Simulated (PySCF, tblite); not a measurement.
# CH₄O: deprotonation, NMR shifts, part 2 of 2

tblite 0.8.0 and PySCF 2.14.0. Atoms count from 0. The steps go on from the part before.

## 16. Geometry optimisation at PBE0-D3(BJ)/def2-SVP

This step treats CH₃O−, `[CH2-]O`.

Job settings and geometry (Å):

```
{"job": {"xc": "PBE0", "basis": "def2-SVP", "d3": "d3bj", "grid": 1, "kind": "geom"}, "charge": -1, "multiplicity": 1}
C     -0.372385     0.029157     0.100450
O      0.985512    -0.281929    -0.556629
H     -1.058974    -0.674299    -0.470605
H     -0.647659     1.049869    -0.357661
H      1.614628     0.014178     0.108668
```

Output:

```text
step   0  E = -114.79472020  max force = 0.013208
step   1  E = -114.79602609  max force = 0.004644
step   2  E = -114.79654466  max force = 0.002927
step   3  E = -114.79692179  max force = 0.003744
step   4  E = -114.79704546  max force = 0.002414
step   5  E = -114.79706236  max force = 0.000733
step   6  E = -114.79706460  max force = 0.000151
optimisation converged
```

Wall time 4.5 s (1 thread of Arm Neoverse N1, shared host).

Along the way:

```csv
step,energy from step 0 (eV),largest force component (eV/Å)
0,0.0000,0.6792
1,-0.0355,0.2388
2,-0.0496,0.1505
3,-0.0599,0.1925
4,-0.0633,0.1241
5,-0.0637,0.0377
6,-0.0638,0.0078
```

Close pairs (by a distance rule), those that changed most:

```csv
bond,before (Å),after (Å),change (Å)
C0–O1,1.540,1.504,-0.036
C0–H3,1.152,1.137,-0.015
O1–H4,0.962,0.956,-0.006
C0–H2,1.137,1.137,+0.000
```

The end geometry stands in the next job.

```
                         at the end point                  value
  point group (found at 0.08 Å tolerance)                     Cs
rotational constants (GHz, main isotopes)  166.1, 24.701, 24.656
```

## 17. Harmonic vibrations (CH₃O−, [CH2-]O): PBE0-D3(BJ)/def2-SVP

Job settings and geometry (Å):

```
{"job": {"xc": "PBE0", "basis": "def2-SVP", "d3": "d3bj", "grid": 2, "kind": "hessian"}, "charge": -1, "multiplicity": 1}
C     -0.320346     0.091945     0.086179
O      1.001205    -0.106536    -0.604489
H     -0.990107    -0.688430    -0.399408
H     -0.743233     1.020727    -0.415466
H      1.573603    -0.180731     0.157406
```

Output:

```text
coarse grid: 4032 points
cycle   1  E = -114.6630009932  dE =  1.844e-02  |g| = 6.965e-01  |ddm| = 2.057e+00
cycle   2  E = -114.5958456527  dE =  6.716e-02  |g| = 9.345e-01  |ddm| = 2.026e+00
cycle   3  E = -114.7734764906  dE = -1.776e-01  |g| = 6.861e-02  |ddm| = 1.113e+00
cycle   4  E = -114.7743123168  dE = -8.358e-04  |g| = 3.675e-02  |ddm| = 1.065e-01
cycle   5  E = -114.7746329170  dE = -3.206e-04  |g| = 4.702e-03  |ddm| = 4.789e-02
cycle   6  E = -114.7746382432  dE = -5.326e-06  |g| = 4.879e-04  |ddm| = 7.505e-03
final grid: 38536 points
cycle   7  E = -114.7970572789  dE = -4.516e-06  |g| = 7.201e-03  |ddm| = 1.339e-02
cycle   8  E = -114.7970442407  dE =  1.304e-05  |g| = 1.085e-02  |ddm| = 1.571e-02
cycle   9  E = -114.7970684041  dE = -2.416e-05  |g| = 3.689e-04  |ddm| = 8.648e-03
cycle  10  E = -114.7970684377  dE = -3.358e-08  |g| = 1.140e-04  |ddm| = 7.091e-04
cycle  11  E = -114.7970684412  dE = -3.527e-09  |g| = 1.331e-05  |ddm| = 1.963e-04
cycle  12  E = -114.7970684413  dE = -1.126e-10  |g| = 3.203e-06  |ddm| = 6.260e-05
cycle  13  E = -114.7970684413  dE = -5.855e-12  |g| = 5.039e-07  |ddm| = 1.416e-05
converged SCF energy = -114.7970684413

mode    cm-1
  1     336.2
  2     840.8
  3    1027.0
  4    1210.1
  5    1234.8
  6    1442.7
  7    2694.6
  8    2696.8
  9    3923.9
ZPE 92.153  H(298)-E 103.420  G(298)-E 32.885 kJ/mol  S 236.57 J/(mol K)
```

It took 10 s on 1 thread of Arm Neoverse N1, shared host.

Zero-point energy 92.15 kJ/mol (xTB gave 85.79).

## 18. Single point (CH₃O−, [CH2-]O): wB97X-D3(BJ)/ma-def2-TZVP

Geometry: PBE0-D3(BJ)/def2-SVP.

Job settings and geometry (Å):

```
{"job": {"kind": "sp", "xc": "wB97X", "basis": "ma-def2-TZVP", "d3": "d3bj", "grid": 2}, "charge": -1, "multiplicity": 1}
C     -0.320346     0.091945     0.086179
O      1.001205    -0.106536    -0.604489
H     -0.990107    -0.688430    -0.399408
H     -0.743233     1.020727    -0.415466
H      1.573603    -0.180731     0.157406
```

Output:

```text
coarse grid: 4032 points
cycle   1  E = -115.0233176017  dE = -7.721e-02  |g| = 6.582e-01  |ddm| = 1.428e+00
cycle   2  E = -115.0187290959  dE =  4.589e-03  |g| = 7.905e-01  |ddm| = 1.114e+00
cycle   3  E = -115.1286367661  dE = -1.099e-01  |g| = 5.684e-02  |ddm| = 4.644e-01
cycle   4  E = -115.1295552446  dE = -9.185e-04  |g| = 2.813e-02  |ddm| = 7.441e-02
cycle   5  E = -115.1298868215  dE = -3.316e-04  |g| = 1.260e-02  |ddm| = 5.560e-02
cycle   6  E = -115.1300049471  dE = -1.181e-04  |g| = 3.312e-03  |ddm| = 4.722e-02
cycle   7  E = -115.1300332241  dE = -2.828e-05  |g| = 1.256e-03  |ddm| = 3.707e-02
cycle   8  E = -115.1300384321  dE = -5.208e-06  |g| = 3.545e-04  |ddm| = 2.297e-02
final grid: 38536 points
cycle   9  E = -115.1297408363  dE = -1.703e-05  |g| = 4.119e-03  |ddm| = 1.151e-02
cycle  10  E = -115.1297403069  dE =  5.293e-07  |g| = 4.706e-03  |ddm| = 4.131e-03
cycle  11  E = -115.1297439433  dE = -3.636e-06  |g| = 2.621e-04  |ddm| = 2.074e-03
cycle  12  E = -115.1297440015  dE = -5.813e-08  |g| = 1.459e-04  |ddm| = 8.592e-04
cycle  13  E = -115.1297440175  dE = -1.606e-08  |g| = 6.953e-05  |ddm| = 3.804e-04
cycle  14  E = -115.1297440254  dE = -7.918e-09  |g| = 1.927e-05  |ddm| = 4.025e-04
converged SCF energy = -115.1297440254
```

Run time: 1.6 s. Hardware: 1 thread of Arm Neoverse N1, shared host.

## 19. Single point (CH₃O−, [CH2-]O): wB97X-D3(BJ)/ma-def2-TZVP in cyclohexane

Geometry: PBE0-D3(BJ)/def2-SVP.

Job settings and geometry (Å):

```
{"job": {"kind": "sp", "xc": "wB97X", "basis": "ma-def2-TZVP", "d3": "d3bj", "grid": 2, "solvent": "cyclohexane"}, "charge": -1, "multiplicity": 1}
C     -0.320346     0.091945     0.086179
O      1.001205    -0.106536    -0.604489
H     -0.990107    -0.688430    -0.399408
H     -0.743233     1.020727    -0.415466
H      1.573603    -0.180731     0.157406
```

Output:

```text
final grid: 38536 points
cycle   1  E = -115.1846459949  dE = -8.279e-04  |g| = 2.034e-02  |ddm| = 1.524e-01
cycle   2  E = -115.1847668208  dE = -1.208e-04  |g| = 1.451e-02  |ddm| = 5.785e-02
cycle   3  E = -115.1848307362  dE = -6.392e-05  |g| = 3.110e-03  |ddm| = 1.947e-02
cycle   4  E = -115.1848416472  dE = -1.091e-05  |g| = 1.206e-03  |ddm| = 2.463e-02
cycle   5  E = -115.1848422390  dE = -5.918e-07  |g| = 3.620e-04  |ddm| = 3.340e-03
cycle   6  E = -115.1848424665  dE = -2.276e-07  |g| = 1.283e-04  |ddm| = 3.342e-03
cycle   7  E = -115.1848424921  dE = -2.553e-08  |g| = 3.007e-05  |ddm| = 1.111e-03
cycle   8  E = -115.1848424938  dE = -1.744e-09  |g| = 1.058e-05  |ddm| = 1.693e-04
converged SCF energy = -115.1848424938
```

Wall time 1.6 s (1 thread of Arm Neoverse N1, shared host).

## 20. Deprotonation: wB97X-D3(BJ)/ma-def2-TZVP

This step combines the energies above: geometries from PBE0-D3(BJ)/def2-SVP, zero-point and thermal terms from PBE0-D3(BJ)/def2-SVP.

Job settings and geometry (Å):

```
{"job": {"kind": "ac", "geom": {"xc": "PBE0", "basis": "def2-SVP", "d3": "d3bj", "grid": 1}, "hess": 1, "level": {"xc": "wB97X", "basis": "ma-def2-TZVP", "d3": "d3bj", "solvents": ["cyclohexane"]}}, "charge": 0, "multiplicity": 1}
C     -0.341602    -0.008036     0.007169
O      0.928954    -0.404717    -0.417888
H     -0.497537    -0.128995     1.097672
H     -1.079888    -0.647119    -0.500059
H     -0.583004     1.041702    -0.253569
H      1.579417     0.149442     0.022940
```

Output (the driver's rows laid out field by field):

```text
deprotonation site by site, wB97X-D3(BJ)/ma-def2-TZVP // PBE0-D3(BJ)/def2-SVP

row 1
  formula                 CH3O
  charge                  -1
  multiplicity            1
  smiles                  C[O-]
  kept                    yes
  pieces                  1
  point_group             C3v
  atom                    1
  element                 O
  electronic              1645.51
  enthalpy                1605.4
  free_energy             1578.01
  solution                cyclohexane 1438.52
  share_gas               1.0
  share_solution          cyclohexane 1.0

row 2
  formula                 CH3O
  charge                  -1
  multiplicity            1
  smiles                  [CH2-]O
  kept                    yes
  pieces                  1
  point_group             Cs
  atom                    0
  element                 C
  electronic              1780.23
  enthalpy                1743.3
  free_energy             1711.08
  solution                cyclohexane 1574.06
  share_gas               4.866e-24
  share_solution          cyclohexane 1.796e-24
```

Wall time 56 s (1 thread of Arm Neoverse N1, shared host).

Energy needed to remove a proton (kJ/mol, gas phase, 298 K for the thermal columns):

| site | product | electronic | enthalpy | free energy |
| --- | --- | --- | --- | --- |
| O1 | C[O-] | 1645.5 | 1605.4 | 1578.0 |
| C0 | [CH2-]O | 1780.2 | 1743.3 | 1711.1 |

Free energies in a continuum (kJ/mol, same sign; the bare proton is left unsolvated, so these are no solution acidities or basicities): cyclohexane: O1 1438.5, C0 1574.1.

## 21. NMR shifts: GIAO PBE0/pcSseg-1

Job settings and geometry (Å):

```
{"job": {"kind": "nmr", "xc": "PBE0", "basis": "pcSseg-1", "pop": false}, "charge": 0, "multiplicity": 1}
C     -0.341602    -0.008036     0.007169
O      0.928954    -0.404717    -0.417888
H     -0.497537    -0.128995     1.097672
H     -1.079888    -0.647119    -0.500059
H     -0.583004     1.041702    -0.253569
H      1.579417     0.149442     0.022940
```

Level: GIAO PBE0/pcSseg-1 NMR shielding, non-relativistic, gas phase.

Output:

```text
coarse grid: 4656 points
cycle   1  E = -115.4941937066  dE =  7.204e-02  |g| = 5.723e-01  |ddm| = 1.845e+00
cycle   2  E = -115.4453562302  dE =  4.884e-02  |g| = 7.855e-01  |ddm| = 8.409e-01
cycle   3  E = -115.5530333899  dE = -1.077e-01  |g| = 4.037e-02  |ddm| = 5.054e-01
cycle   4  E = -115.5532968751  dE = -2.635e-04  |g| = 1.575e-02  |ddm| = 2.869e-02
cycle   5  E = -115.5533518546  dE = -5.498e-05  |g| = 3.930e-03  |ddm| = 1.209e-02
cycle   6  E = -115.5533552127  dE = -3.358e-06  |g| = 2.123e-04  |ddm| = 2.468e-03
final grid: 43904 points
cycle   7  E = -115.5748402027  dE = -9.651e-06  |g| = 7.109e-03  |ddm| = 1.008e-02
cycle   8  E = -115.5748335610  dE =  6.642e-06  |g| = 9.388e-03  |ddm| = 8.056e-03
cycle   9  E = -115.5748496982  dE = -1.614e-05  |g| = 5.888e-04  |ddm| = 4.677e-03
cycle  10  E = -115.5748497680  dE = -6.977e-08  |g| = 7.399e-05  |ddm| = 4.305e-04
cycle  11  E = -115.5748497692  dE = -1.176e-09  |g| = 8.346e-06  |ddm| = 5.007e-05
cycle  12  E = -115.5748497692  dE = -1.361e-11  |g| = 1.209e-06  |ddm| = 7.223e-06
converged SCF energy = -115.5748497692

GIAO shielding tensors (ppm)
atom      isotropic    diamagn.    paramagn.     s11        s22        s33       span
  0 C      131.854     243.684    -111.830    102.380    111.626    181.556     79.177
  1 O      331.581     386.597     -55.017    282.777    312.726    399.239    116.463
  2 H       27.735      28.985      -1.250     23.912     25.826     33.466      9.555
  3 H       27.755      28.384      -0.628     24.668     25.624     32.974      8.306
  4 H       27.732      28.976      -1.243     23.902     25.828     33.468      9.565
  5 H       31.966      31.472       0.494     22.480     29.286     44.133     21.653
```

Run time: 1.8 s. Hardware: 1 thread of Arm Neoverse N1, shared host.

The references, computed at this level on geometries of the same kind, shield at (ppm): 1H TMS 31.27, 13C TMS 184.4, 17O H2O 334.6. Their shielding less the atom's gives the shift. The references are single molecules in the gas phase, so shifts against H2O, NH3, PH3, H3PO4 or CFCl3 are not on the usual liquid scales and can be off by tens of ppm. Atoms listed in one row are averaged.

| atoms | environment | σ (ppm) | δ (ppm) | δ scaled to CDCl3 |
| --- | --- | --- | --- | --- |
| C0 | methyl carbon bonded to O | 131.9 | 52.6 | 50.5 |
| H2, H3, H4 | hydrogen on a methyl carbon bonded to O | 27.74 | 3.53 | 3.56 |
| H5 | hydrogen on an alcohol oxygen | 31.97 | -0.70 | – |
| O1 | alcohol oxygen | 331.6 | 3.0 | – |

The scaled column applies a straight-line fit of computed shieldings to shifts measured in CDCl3 (root-mean-square error 0.21 ppm for H, 2.0 ppm for C).

## 22. NMR shifts (CH3O−, C[O-]): GIAO PBE0/pcSseg-1

Job settings and geometry (Å):

```
{"job": {"kind": "nmr", "xc": "PBE0", "basis": "pcSseg-1", "pop": false}, "charge": -1, "multiplicity": 1}
C     -0.239237    -0.050301    -0.042502
O      0.945159    -0.404425    -0.408161
H     -0.518076    -0.121507     1.094254
H     -1.158197    -0.620641    -0.495570
H     -0.582713     1.051405    -0.250087
```

With the program's defaults for keys left out, this is: GIAO PBE0/pcSseg-1 NMR shielding, non-relativistic, gas phase.

Output:

```text
coarse grid: 4032 points
cycle   1  E = -114.7317697464  dE =  1.525e-01  |g| = 9.375e-01  |ddm| = 1.746e+00
cycle   2  E = -113.5141782104  dE =  1.218e+00  |g| = 2.430e+00  |ddm| = 9.087e+00
cycle   3  E = -114.9141867924  dE = -1.400e+00  |g| = 1.468e-01  |ddm| = 8.265e+00
cycle   4  E = -114.9162309112  dE = -2.044e-03  |g| = 1.158e-01  |ddm| = 1.915e-01
cycle   5  E = -114.9193802774  dE = -3.149e-03  |g| = 1.799e-02  |ddm| = 1.218e-01
cycle   6  E = -114.9194657308  dE = -8.545e-05  |g| = 2.197e-03  |ddm| = 2.620e-02
cycle   7  E = -114.9194669376  dE = -1.207e-06  |g| = 2.136e-04  |ddm| = 3.428e-03
final grid: 38536 points
cycle   8  E = -114.9410590870  dE = -3.813e-07  |g| = 7.515e-03  |ddm| = 1.033e-02
cycle   9  E = -114.9410407612  dE =  1.833e-05  |g| = 1.256e-02  |ddm| = 1.765e-02
cycle  10  E = -114.9410686307  dE = -2.787e-05  |g| = 6.428e-04  |ddm| = 1.330e-02
cycle  11  E = -114.9410687298  dE = -9.910e-08  |g| = 1.073e-04  |ddm| = 9.469e-04
cycle  12  E = -114.9410687323  dE = -2.499e-09  |g| = 8.561e-06  |ddm| = 1.107e-04
cycle  13  E = -114.9410687323  dE = -2.413e-11  |g| = 1.134e-06  |ddm| = 2.466e-05
converged SCF energy = -114.9410687323

GIAO shielding tensors (ppm)
atom      isotropic    diamagn.    paramagn.     s11        s22        s33       span
  0 C      113.008     234.598    -121.591     74.045     74.056    190.922    116.876
  1 O      265.768     401.501    -135.733    142.996    327.151    327.157    184.161
  2 H       25.182      26.845      -1.663     21.343     22.113     32.090     10.748
  3 H       25.182      26.694      -1.512     21.343     22.114     32.090     10.747
  4 H       25.184      26.837      -1.653     21.346     22.113     32.092     10.746
```

Run time: 1.4 s. Hardware: 1 thread of Arm Neoverse N1, shared host.

The references, computed at this level on geometries of the same kind, shield at (ppm): 1H TMS 31.27, 13C TMS 184.4, 17O H2O 334.6. Their shielding less the atom's gives the shift. The references are single molecules in the gas phase, so shifts against H2O, NH3, PH3, H3PO4 or CFCl3 are not on the usual liquid scales and can be off by tens of ppm. Atoms listed in one row are averaged.

```
     atoms                              environment  σ (ppm)  δ (ppm)
        C0                methyl carbon bonded to O    113.0     71.4
H2, H3, H4  hydrogen on a methyl carbon bonded to O    25.18     6.08
        O1                       oxygen bonded to C    265.8     68.8
```

## 23. NMR shifts (CH₃O−, [CH2-]O): GIAO PBE0/pcSseg-1

Job settings and geometry (Å):

```
{"job": {"kind": "nmr", "xc": "PBE0", "basis": "pcSseg-1", "pop": false}, "charge": -1, "multiplicity": 1}
C     -0.320346     0.091945     0.086179
O      1.001205    -0.106536    -0.604489
H     -0.990107    -0.688430    -0.399408
H     -0.743233     1.020727    -0.415466
H      1.573603    -0.180731     0.157406
```

Method: GIAO PBE0/pcSseg-1 NMR shielding, non-relativistic, gas phase.

Output:

```text
coarse grid: 4032 points
cycle   1  E = -114.7456256387  dE =  2.175e-02  |g| = 7.093e-01  |ddm| = 1.758e+00
cycle   2  E = -114.6684666074  dE =  7.716e-02  |g| = 9.850e-01  |ddm| = 1.504e+00
cycle   3  E = -114.8575823834  dE = -1.891e-01  |g| = 6.777e-02  |ddm| = 8.291e-01
cycle   4  E = -114.8582852481  dE = -7.029e-04  |g| = 4.060e-02  |ddm| = 7.834e-02
cycle   5  E = -114.8586476990  dE = -3.625e-04  |g| = 5.090e-03  |ddm| = 3.373e-02
cycle   6  E = -114.8586536594  dE = -5.960e-06  |g| = 4.917e-04  |ddm| = 5.603e-03
final grid: 38536 points
cycle   7  E = -114.8814829742  dE = -4.069e-06  |g| = 7.757e-03  |ddm| = 1.028e-02
cycle   8  E = -114.8814677492  dE =  1.523e-05  |g| = 1.194e-02  |ddm| = 1.219e-02
cycle   9  E = -114.8814947091  dE = -2.696e-05  |g| = 3.861e-04  |ddm| = 6.872e-03
cycle  10  E = -114.8814947415  dE = -3.236e-08  |g| = 1.430e-04  |ddm| = 4.985e-04
cycle  11  E = -114.8814947470  dE = -5.535e-09  |g| = 1.836e-05  |ddm| = 2.043e-04
cycle  12  E = -114.8814947472  dE = -1.957e-10  |g| = 4.128e-06  |ddm| = 6.647e-05
converged SCF energy = -114.8814947472

GIAO shielding tensors (ppm)
atom      isotropic    diamagn.    paramagn.     s11        s22        s33       span
  0 C       94.988     244.856    -149.868     -5.826     72.618    218.171    223.996
  1 O      314.793     388.519     -73.726    246.218    330.546    367.615    121.397
  2 H       27.224      31.479      -4.256     21.264     24.851     35.556     14.292
  3 H       27.223      31.469      -4.246     21.261     24.858     35.551     14.290
  4 H       31.959      33.530      -1.571     21.178     31.335     43.365     22.187
```

Wall time 1.4 s (1 thread of Arm Neoverse N1, shared host).

Shifts follow as δ = σ(reference) − σ, with reference shieldings (ppm) from runs at the same level and on the same kind of geometry: 1H TMS 31.27, 13C TMS 184.4, 17O H2O 334.6. The references are single molecules in the gas phase, so shifts against H2O, NH3, PH3, H3PO4 or CFCl3 are not on the usual liquid scales and can be off by tens of ppm. Atoms listed in one row are averaged.

```csv
atoms,environment,σ (ppm),δ (ppm)
C0,carbanion centre,95.0,89.4
"H2, H3",hydrogen on a carbanion centre,27.22,4.04
H4,hydrogen on an oxygen bonded to C,31.96,-0.69
O1,"oxygen bonded to C, H",314.8,19.8
```

## 24. Spectra of the species

Job settings and geometry (Å):

```
{"job": {"kind": "ac", "geom": {"xc": "PBE0", "basis": "def2-SVP", "d3": "d3bj", "grid": 1}, "hess": 1, "level": {"xc": "wB97X", "basis": "ma-def2-TZVP", "d3": "d3bj", "solvents": ["cyclohexane"]}, "spectra": true}, "charge": 0, "multiplicity": 1}
C     -0.341602    -0.008036     0.007169
O      0.928954    -0.404717    -0.417888
H     -0.497537    -0.128995     1.097672
H     -1.079888    -0.647119    -0.500059
H     -0.583004     1.041702    -0.253569
H      1.579417     0.149442     0.022940
```

Output:

```text
nmr CO +0: GIAO PBE0/pcSseg-1 NMR shielding, non-relativistic, gas phase
nmr C[O-] -1: GIAO PBE0/pcSseg-1 NMR shielding, non-relativistic, gas phase
nmr [CH2-]O -1: GIAO PBE0/pcSseg-1 NMR shielding, non-relativistic, gas phase
```

It took 4.8 s on 1 thread of Arm Neoverse N1, shared host.

This step only lists the spectra that were run on the species above.

## 25. Results

This closing draws on all 2 parts.

```
                                                              quantity                     value
                             strongest single infrared mode (GFN2-xTB)      374 cm⁻¹, 152 km/mol
                                          zero-point energy (GFN2-xTB)             31.2 kcal/mol
                                                           point group                        Cs
                                  rotational constants (main isotopes)  127.49, 25.25, 24.36 GHz
                   ΔH of deprotonation, O1 (wB97X-D3(BJ)/ma-def2-TZVP)             1605.4 kJ/mol
                   ΔH of deprotonation, C0 (wB97X-D3(BJ)/ma-def2-TZVP)             1743.3 kJ/mol
                                13C shifts against TMS (PBE0/pcSseg-1)                  52.6 ppm
1H shifts against TMS (PBE0/pcSseg-1, means over atoms taken as alike)           3.53, -0.70 ppm
                                17O shifts against H2O (PBE0/pcSseg-1)                   3.0 ppm
```

In words: All 12 modes are real, so the xTB geometry is a minimum. The strongest single mode, at 374 cm⁻¹, moves mainly H5. Unscaled tight-binding wavenumbers are off by several per cent, some by more. Its intensities can rank the bands wrongly. Relaxing lowered the energy by 0.016 eV in 2 steps; the close pair that moved most is C0–H4, from 1.095 to 1.108 Å (PBE0/def2-SVP). At wB97X-D3(BJ)/ma-def2-TZVP the ΔH of deprotonation runs from 1605.4 kJ/mol (O1) to 1743.3 kJ/mol (C0). H2, H3, H4 (mean) (hydrogen on a methyl carbon bonded to O) lies farthest downfield among hydrogen, at 3.53 ppm; its carbon carries O, which withdraws density. At PBE0/pcSseg-1: The largest span, 116 ppm, is at O1, where the paramagnetic term is -55 ppm.
